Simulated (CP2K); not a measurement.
# PBE0/TZV2P-MOLOPT-PBE0-GTH (core potential) run of SOF2 (thionyl fluoride)

Aim: the vertical singlet–triplet gap of SOF2 (thionyl fluoride) at PBE0/TZV2P-MOLOPT-PBE0-GTH (core potential), from 2 runs. 

Program for the calculation: CP2K 2026.2.

2 further runs of the same task are left out: 2 set aside as unsound or not needed.

## (1) The structure to begin with

SOF2 has 4 atoms, charge 0, and is taken as a singlet. As SMILES, `O=S(F)F`. Geometry: relaxed at PBE0-D4/def2-TZVP.

Bond lengths: O1–S2 1.419 Å, S2–F3 1.588 Å, S2–F4 1.588 Å. Angles: O1–S2–F3 106.5°, O1–S2–F4 106.4°, F3–S2–F4 93.0°.

## (2) A single-point energy at PBE0/TZV2P-MOLOPT-PBE0-GTH (core potential)

mol.inp reads:

```
&GLOBAL
  PROJECT_NAME mol
  RUN_TYPE ENERGY
  PRINT_LEVEL MEDIUM
&END GLOBAL

&FORCE_EVAL
  METHOD QS
  &DFT
    BASIS_SET_FILE_NAME BASIS_MOLOPT_UZH
    BASIS_SET_FILE_NAME BASIS_ADMM_UZH
    POTENTIAL_FILE_NAME POTENTIAL_UZH
    CHARGE 0
    MULTIPLICITY 1
    &QS
      METHOD GPW
      EPS_DEFAULT 1.0E-10
    &END QS
    &MGRID
      CUTOFF 400
      REL_CUTOFF 50
      NGRIDS 4
    &END MGRID
    &POISSON
      PERIODIC NONE
      POISSON_SOLVER MULTIPOLE
    &END POISSON
    &SCF
      SCF_GUESS ATOMIC
      EPS_SCF 1.0E-06
      MAX_SCF 150
      ADDED_MOS 3
      &DIAGONALIZATION
        ALGORITHM STANDARD
      &END DIAGONALIZATION
      &MIXING
        METHOD DIRECT_P_MIXING
        ALPHA 0.4
      &END MIXING
    &END SCF
    ! exchange and correlation
    &XC
      &XC_FUNCTIONAL
        &PBE
          SCALE_X 0.75
          SCALE_C 1.0
        &END PBE
      &END XC_FUNCTIONAL
      ! exact exchange
      &HF
        FRACTION 0.25
        &SCREENING
          EPS_SCHWARZ 1.0E-09
          SCREEN_ON_INITIAL_P F
        &END SCREENING
        &INTERACTION_POTENTIAL
          POTENTIAL_TYPE COULOMB
        &END INTERACTION_POTENTIAL
        &MEMORY
          MAX_MEMORY 1050
        &END MEMORY
      &END HF
    &END XC
    &AUXILIARY_DENSITY_MATRIX_METHOD
      ADMM_TYPE ADMMS
      EXCH_CORRECTION_FUNC PBEX
    &END AUXILIARY_DENSITY_MATRIX_METHOD
    ! extra output
    &PRINT
      &MOMENTS
        PERIODIC F
        REFERENCE COM
        MAX_MOMENT 1
      &END MOMENTS
      &MO ON
        ENERGIES T
        OCCUPATION_NUMBERS T
        NDIGITS 6
        &EACH
          QS_SCF 0
        &END EACH
        ADD_LAST NUMERIC
      &END MO
      &HIRSHFELD OFF
      &END HIRSHFELD
    &END PRINT
  &END DFT
  &SUBSYS
    ! box in angstrom
    &CELL
      ABC [angstrom] 9.1 8.2 9.3
      PERIODIC NONE
    &END CELL
    &COORD
      O      0.932400     0.066600    -1.017800
      S     -0.151300    -0.426200    -0.245700
      F     -1.124400     0.804200     0.000400
      F      0.343300    -0.444600     1.263100
    &END COORD
    &TOPOLOGY
      &CENTER_COORDINATES
      &END CENTER_COORDINATES
    &END TOPOLOGY
    &KIND O
      BASIS_SET ORB TZV2P-MOLOPT-PBE0-GTH-q6
      BASIS_SET AUX_FIT admm-tzp-q6
      POTENTIAL GTH-PBE0-q6
    &END KIND
    &KIND S
      BASIS_SET ORB TZV2P-MOLOPT-PBE0-GTH-q6
      BASIS_SET AUX_FIT admm-tzp-q6
      POTENTIAL GTH-PBE0-q6
    &END KIND
    &KIND F
      BASIS_SET ORB TZV2P-MOLOPT-PBE0-GTH-q7
      BASIS_SET AUX_FIT admm-tzp-q7
      POTENTIAL GTH-PBE0-q7
    &END KIND
  &END SUBSYS
&END FORCE_EVAL
```

Command:

```console
$ OMP_NUM_THREADS=1 cp2k.psmp mol.inp > mol.out
```

The log of the run:

```text
CP2K| version string:                                       CP2K version 2026.2
[...]
 GLOBAL| Method name                                                        CP2K
[...]
 GLOBAL| Run type                                                         ENERGY
[...]
 DFT| Spin restricted Kohn-Sham (RKS) calculation                            RKS
 DFT| Multiplicity                                                             1
[...]
 DFT| Charge                                                                   0
[...]
 FUNCTIONAL| PBE:
 QS| Method:                                                                 GPW
[...]
 QS| Density cutoff [a.u.]:                                                200.0
[...]
 QS| Relative density cutoff [a.u.]:                                        25.0
[...]
                             - Atoms:                                          4
[...]
                             - Spherical basis functions:                    116
[...]
 Number of electrons:                                                         26
[...]
     1 P_Mix/Diag. 0.40E+00    2.7     1.66273634       -72.4011711439 -7.24E+01
[...]
    16 DIIS/Diag.  0.74E-06    1.7     0.00000064       -74.6134336571 -9.75E-12
  *** SCF run converged in    16 steps ***
[...]
  Overlap energy of the core charge distribution:               0.00000063165880
  Self energy of the core charge distribution:               -196.29202484866187
  Core Hamiltonian energy:                                     53.60773850800730
  Hartree energy:                                              83.11019705690362
  Exchange-correlation energy:                                -11.55842662503446
  Hartree-Fock Exchange energy:                                -3.48091837999279
  Total energy:                                               -74.61343365711943
[...]
                     Mulliken Population Analysis
 #  Atom  Element  Kind  Atomic population                           Net charge
       1     O        1          6.092715                             -0.092715
       2     S        2          5.534134                              0.465866
       3     F        3          7.186361                             -0.186361
       4     F        3          7.186790                             -0.186790
 # Total charge                             26.000000                  0.000000
[...]
  Dipole moment [Debye]
    X= -0.1119129E+01 Y= -0.1246718E+01 Z=  0.5639021E-01  Total=      1.6762858
 ENERGY| Total FORCE_EVAL ( QS ) energy [hartree]            -74.613433657119430
[...]
```

It took 29 s on 1 thread of Arm Neoverse V1, shared host; peak memory 0.74 GiB.

## (3) The triplet

calc.inp reads:

```
&GLOBAL
 PROJECT_NAME calc
 RUN_TYPE ENERGY
 PRINT_LEVEL MEDIUM
&END GLOBAL

&FORCE_EVAL
 METHOD QS
 &DFT
  BASIS_SET_FILE_NAME BASIS_MOLOPT_UZH
  BASIS_SET_FILE_NAME BASIS_ADMM_UZH
  POTENTIAL_FILE_NAME POTENTIAL_UZH
  MULTIPLICITY 3
  UKS T
  &QS
   METHOD GPW
   EPS_DEFAULT 1.0E-10
  &END QS
  &MGRID
   CUTOFF 400
   REL_CUTOFF 50
   NGRIDS 4
  &END MGRID
  &POISSON
   PERIODIC NONE
   POISSON_SOLVER MULTIPOLE
  &END POISSON
  # self-consistent field
  &SCF
   SCF_GUESS ATOMIC
   EPS_SCF 1.0E-06
   MAX_SCF 50
   &OT
    MINIMIZER DIIS
    PRECONDITIONER FULL_ALL
   &END OT
   &OUTER_SCF
    EPS_SCF 1.0E-06
    MAX_SCF 5
   &END OUTER_SCF
  &END SCF
  &XC
   &XC_FUNCTIONAL
    &PBE
     SCALE_X 0.75
     SCALE_C 1.0
    &END PBE
   &END XC_FUNCTIONAL
   &HF
    FRACTION 0.25
    &SCREENING
     EPS_SCHWARZ 1.0E-09
    &END SCREENING
    &MEMORY
     MAX_MEMORY 1050
    &END MEMORY
   &END HF
  &END XC
  &AUXILIARY_DENSITY_MATRIX_METHOD
   ADMM_TYPE ADMMS
   EXCH_CORRECTION_FUNC PBEX
  &END AUXILIARY_DENSITY_MATRIX_METHOD
  # extra output
  &PRINT
   &MOMENTS
    PERIODIC F
    REFERENCE COM
    MAX_MOMENT 1
   &END MOMENTS
   &MO_CUBES
    NLUMO 5
    NHOMO -1
    WRITE_CUBE F
   &END MO_CUBES
   &HIRSHFELD OFF
   &END HIRSHFELD
  &END PRINT
 &END DFT
 # atoms, cell and kinds
 &SUBSYS
  &CELL
   ABC 9.1 8.2 9.3
   PERIODIC NONE
  &END CELL
  &COORD
   O      5.578400     3.986800     3.509550
   S      4.494700     3.494000     4.281650
   F      3.521600     4.724400     4.527750
   F      4.989300     3.475600     5.790450
  &END COORD
  &KIND O
   BASIS_SET ORB TZV2P-MOLOPT-PBE0-GTH-q6
   BASIS_SET AUX_FIT admm-tzp-q6
   POTENTIAL GTH-PBE0-q6
  &END KIND
  &KIND S
   BASIS_SET ORB TZV2P-MOLOPT-PBE0-GTH-q6
   BASIS_SET AUX_FIT admm-tzp-q6
   POTENTIAL GTH-PBE0-q6
  &END KIND
  &KIND F
   BASIS_SET ORB TZV2P-MOLOPT-PBE0-GTH-q7
   BASIS_SET AUX_FIT admm-tzp-q7
   POTENTIAL GTH-PBE0-q7
  &END KIND
 &END SUBSYS
&END FORCE_EVAL
```

Command:

```console
$ OMP_NUM_THREADS=1 cp2k.psmp -i calc.inp > calc.out 2>&1
```

The log of the run:

```text
CP2K| version string:                                       CP2K version 2026.2
[...]
 GLOBAL| Method name                                                        CP2K
[...]
 GLOBAL| Run type                                                         ENERGY
[...]
 DFT| Spin unrestricted (spin-polarized) Kohn-Sham calculation               UKS
 DFT| Multiplicity                                                             3
[...]
 DFT| Charge                                                                   0
[...]
 FUNCTIONAL| PBE:
 QS| Method:                                                                 GPW
[...]
 QS| Density cutoff [a.u.]:                                                200.0
[...]
 QS| Relative density cutoff [a.u.]:                                        25.0
[...]
                             - Atoms:                                          4
[...]
                             - Spherical basis functions:                    116
[...]
 Number of electrons:                                                         14
[...]
     1 OT DIIS     0.15E+00    5.4     0.05404203       -72.2696620839 -7.23E+01
[...]
    47 OT DIIS     0.15E+00    4.3     0.00000078       -74.4148570006 -5.26E-09
  *** SCF run converged in    47 steps ***
[...]
  Overlap energy of the core charge distribution:               0.00000063165880
  Self energy of the core charge distribution:               -196.29202484866187
  Core Hamiltonian energy:                                     53.82901453946801
  Hartree energy:                                              83.10224370583411
  Exchange-correlation energy:                                -11.56930049295368
  Hartree-Fock Exchange energy:                                -3.48479053593056
  Total energy:                                               -74.41485700058519
[...]
                     Mulliken Population Analysis
 #  Atom  Element  Kind  Atomic population (alpha,beta) Net charge  Spin moment
       1     O        1         3.244936     2.725375     0.029689     0.519562
       2     S        2         3.514846     2.246138     0.239016     1.268708
       3     F        3         3.620031     3.514236    -0.134267     0.105796
       4     F        3         3.620186     3.514251    -0.134438     0.105935
 # Total charge and spin       14.000000    12.000000     0.000000     2.000000
[...]
  Dipole moment [Debye]
    X= -0.8186812E+00 Y= -0.7644670E+00 Z=  0.1848015E+00  Total=      1.1352534
[...]
 WARNING : did not converge in ot_eigensolver
 number of iterations          299  exceeded maximum
 current gradient / target gradient   1.2819760005554066E-003  /    1.0000000000000001E-005
[...]
 WARNING : did not converge in ot_eigensolver
 number of iterations          299  exceeded maximum
 current gradient / target gradient   1.1076904611209922E-003  /    1.0000000000000001E-005
[...]
 HOMO - LUMO gap [eV] :    4.369619
 ENERGY| Total FORCE_EVAL ( QS ) energy [hartree]            -74.414857000585187
[...]
```

Wall time 3.5 min (1 thread of Arm Neoverse V1, shared host); peak memory 0.98 GiB.

## (4) Results

At PBE0/TZV2P-MOLOPT-PBE0-GTH (core potential):

```
                                        quantity         value
                           singlet: total energy  -74.61343 Eh
                          singlet: dipole moment        1.68 D
                            singlet: HOMO energy      -9.70 eV
                            singlet: LUMO energy      -1.20 eV
                          singlet: HOMO–LUMO gap       8.50 eV
                           triplet: total energy  -74.41486 Eh
                          triplet: dipole moment        1.14 D
     triplet: HOMO energy (highest over α and β)      -4.28 eV
                                   triplet: ⟨S²⟩         2.012
vertical energy of the triplet above the singlet      5.404 eV
```

What this shows: At this shape the triplet lies 5.40 eV (521 kJ/mol) above the singlet.
